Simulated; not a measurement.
Surface energy of relaxed, unreconstructed slabs of bcc Na (J/m²), each level at its own lattice constant:

```json
[
 {"face": "(100)", "atoms in the slab": "6", "PBE": "0.22", "PBEsol": "0.24"},
 {"face": "(110)", "atoms in the slab": "6", "PBE": "0.21", "PBEsol": "0.24"},
 {"face": "(111)", "atoms in the slab": "12", "PBE": "0.25", "PBEsol": "0.27"},
 {"face": "(211)", "atoms in the slab": "12", "PBE": "0.23", "PBEsol": "?"}
]
```

Question: Estimate the withheld value from the ratio of PBEsol and PBE on the other faces.

Answer: Ratios: (100) 1.091, (110) 1.143, (111) 1.080; mean 1.105. For the (211) face: 0.23 × 1.105 = 0.25 J/m². The run gives 0.26 J/m².

The program's density-functional and Hartree–Fock values are scalar-relativistic unless marked +SOC, with PAW data made under PBE.

The program is a first-principles code.
